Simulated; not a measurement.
Reaction (cleavage of the P–B bond): `CBP` + `N=C(F)F` → `FC(F)=NP` + `BC`

Isolated molecules relaxed with PBE0-D4/def2-TZVP; ΔE leaves out vibrations. CCSD(T)/CBS adds triple-zeta CCSD(T) − MP2 to the extrapolated MP2 energy (def2 sets, frozen cores). This one scheme is used for every species. DFT in def2-TZVPP. Each species was taken in one conformer, which may not be the lowest.

```
             level  ΔE (kJ/mol)  difference from CCSD(T)/CBS
         revPBE-D4         63.0                          4.0
           PBE0-D4         63.8                          4.8
        r2SCANh-D4         62.5                          3.5
           ωB97M-V         52.7                         -6.3
            B2PLYP         53.6                         -5.4
               PBE         65.4                          6.4
            revPBE         64.5                          5.5
             BHLYP         49.3                         -9.7
           LC-ωPBE         58.5                         -0.5
RPA@PBE/def2-TZVPP         55.1                         -3.9
       HF/def2-SVP         53.3                         -5.7
  CCSD(T)/def2-SVP         69.2                         10.2
SCS-MP2/def2-TZVPP         50.3                         -8.7
     HF/def2-QZVPP         41.6                        -17.4
    MP2/def2-QZVPP         55.6                         -3.4
SCS-MP2/def2-QZVPP         50.0                         -9.0
       CCSD(T)/CBS         59.0                            0
```

(1) What do rigid-rotor, harmonic-oscillator terms from PBE0-D4/def2-TZVP frequencies (298.15 K, 1 bar) make of the CCSD(T)/CBS value? (Best estimate.)

Largest T1 diagnostic among the species: 0.015.

Answers

(1) The calculation gave: ΔZPE = -7.3 kJ/mol, ΔH = +53.1 kJ/mol, ΔS = -1 J/(mol·K), ΔG = +53.5 kJ/mol.

In def2-TZVPP, CCSD(T) changes the Hartree–Fock value by +16.9 kJ/mol (the triples alone add +2.0 kJ/mol) and MP2 changes it by +13.6 kJ/mol. Leaving LDA and LC-ωPBE aside and taking each functional with its dispersion term where it has one, the values, not all of them listed here, spread over 16.0 kJ/mol, from BHLYP-D4 to B97M-V.

CCSD(T)/CBS has its own doubt, a few kJ/mol and more with outer-core shells, so smaller differences from it don't rank the levels.

Wall times of runs on species here (5 to 9 atoms): CCSD(T)/def2-SVP single point (4 runs), 0.81 to 3.8 s each; PBE0-D4/def2-TZVPP single point (4 runs), 1.3 to 3 s each; PBE-D4/def2-TZVPP single point (4 runs), 1.5 to 2.5 s each; B97M-V/def2-TZVPP single point (4 runs), 3.1 to 10 s each; MP2/def2-QZVPP single point (3 runs), 11 to 19 s each; PBE0-D4/def2-TZVP vibrational analysis (4 runs), 38 s to 1.8 min each. They ran on 2 threads of various Arm Neoverse and Intel Xeon processors (where recorded). Some hosts were shared with other jobs. The program was a development build.
